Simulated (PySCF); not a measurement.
# CCSDT/STO-6G run of P2H4

Aim: the vertical ionisation energy of P2H4 at CCSDT/STO-6G, from 2 runs. Input form: a Python script.

The calculation is run with PySCF 2.14.0.

5 further runs of the same task are left out: 5 set aside as unsound or not needed.

### Step 1. Starting point

The species is P2H4 (6 atoms), meant as a singlet with charge 0. The shape is that of a GFN2-xTB optimisation.

Bond lengths: P1–P2 2.153 Å, P1–H3 1.396 Å, P1–H4 1.395 Å, P2–H5 1.396 Å, P2–H6 1.397 Å. Angles: P1–P2–H5 94.0°, P1–P2–H6 93.9°, P2–P1–H3 93.7°, P2–P1–H4 93.8°, H5–P2–H6 92.1°, H3–P1–H4 92.1°.

### Step 2. The energy at CCSDT/STO-6G

input.py

```python
from pyscf import gto, scf, cc

system = gto.M(
    atom='''
P     -0.535019    -0.330513    -1.937555
P      0.535870     0.326998     1.933039
H     -3.095447     0.121472    -1.485740
H     -0.834768    -2.928263    -1.598482
H      3.097734    -0.117446     1.492203
H      0.831631     2.927753     1.596535
''',
    basis='sto-6g',
    unit='bohr',
    max_memory=1860,
    spin=0,
    verbose=3,
)

calc0 = scf.RHF(system)
calc0.conv_tol = 1e-10
calc0.kernel()
if not calc0.converged:
    calc0 = calc0.newton().run(calc0.mo_coeff, calc0.mo_occ)

mycc = cc.CCSDT(calc0, frozen=10)
mycc.kernel()
e_final = mycc.e_tot
print('E(%s) = %.9f' % ('CCSDT', e_final))
```

Launch:

```console
$ OMP_NUM_THREADS=1 python input.py
```

Output:

```text
converged SCF energy = -681.398760005403
_make_eris_incore_RCCSDT

WARN: A large `blksize` is being used, which may cause large memory consumption
      for storing contraction intermediates. If memory is sufficient, consider using
      `pyscf.cc.rccsdt_highm.RCCSDT` instead.

RCCSDT converged
E(RCCSDT) = -681.5049654208889   E_corr = -0.1062054154854738
E_corr(same-spin) = -0.00214736960565556
E_corr(oppo-spin) = -0.104058045879818
E(CCSDT) = -681.504965421
```

Wall time 1.3 s (1 thread of Arm Neoverse V1, shared host); peak memory 0.1 GiB.

### Step 3. The doublet cation, same level

input.py

```python
from pyscf import gto, cc

mol = gto.M(
    atom='''
P   -0.283120  -0.174900  -1.025310
P    0.283570   0.173040   1.022920
H   -1.638040   0.064280  -0.786220
H   -0.441740  -1.549570  -0.845880
H    1.639250  -0.062150   0.789640
H    0.440080   1.549300   0.844850
''',
    basis='sto-6g',
    max_memory=1860,
    verbose=3,
    charge=1,
    spin=1,
)

mf = mol.UHF()
mf.conv_tol = 1e-10
mf.kernel()
if not mf.converged:
    mf = mf.newton().run(mf.mo_coeff, mf.mo_occ)

mycc = cc.CCSDT(mf, frozen=10)
mycc.kernel()
e_tot = mycc.e_tot
print('E(%s) = %.9f' % ('CCSDT', e_tot))
```

Launch:

```console
$ OMP_NUM_THREADS=1 python input.py
```

Output:

```text
converged SCF energy = -681.184843269795  <S^2> = 0.79889209  2S+1 = 2.0483087
_make_eris_incore_UCCSDT

WARN: A large `blksize_v_aaa` is being used, which may cause large memory consumption
      for storing contraction intermediates. If memory is sufficient, consider using
      `pyscf.cc.uccsdt_highm.UCCSDT` instead.

WARN: A large `blksize_v_aab` is being used, which may cause large memory consumption
      for storing contraction intermediates. If memory is sufficient, consider using
      `pyscf.cc.uccsdt_highm.UCCSDT` instead.

UCCSDT converged
E(UCCSDT) = -681.2999609142724   E_corr = -0.115117644477672
E_corr(same-spin) = -0.00649473796441383
E_corr(oppo-spin) = -0.108622906513258
E(CCSDT) = -681.299960914
```

Run time: 2.1 s. Hardware: 1 thread of Arm Neoverse V1, shared host; peak memory 0.12 GiB.

### Step 4. Outcome

Level: CCSDT/STO-6G, 10 core orbitals frozen.

| quantity | value |
| --- | --- |
| singlet P2H4: total energy | -681.50497 Eh |
| singlet P2H4: dipole moment (Hartree–Fock density) | 0.00 D |
| singlet P2H4: HOMO energy (Hartree–Fock orbitals) | -6.54 eV |
| singlet P2H4: LUMO energy (Hartree–Fock orbitals) | 10.32 eV |
| singlet P2H4: HOMO–LUMO gap (Hartree–Fock orbitals) | 16.86 eV |
| singlet P2H4: correlation energy (10 core orbitals frozen) | -106.2 mEh |
| singlet P2H4: T1 diagnostic | 0.006 |
| doublet cation: total energy | -681.29996 Eh |
| doublet cation: HOMO energy (Hartree–Fock orbitals) (highest over α and β) | -15.56 eV |
| doublet cation: LUMO energy (Hartree–Fock orbitals) (lowest over α and β) | -5.04 eV |
| doublet cation: correlation energy (10 core orbitals frozen) | -115.1 mEh |
| doublet cation: ⟨S²⟩ of the reference determinant | 0.799 |
| doublet cation: T1 diagnostic | 0.024 |
| vertical ionisation energy (to the doublet cation) | 5.578 eV |

**Reading.** Removing an electron at fixed nuclei costs 5.58 eV (129 kcal/mol). In a minimal basis such a difference can be off by several eV, whatever the method. Mulliken charges (doublet cation) of the mean-field density run from -0.01 on H4 to +0.53 on P2; they depend strongly on the basis.
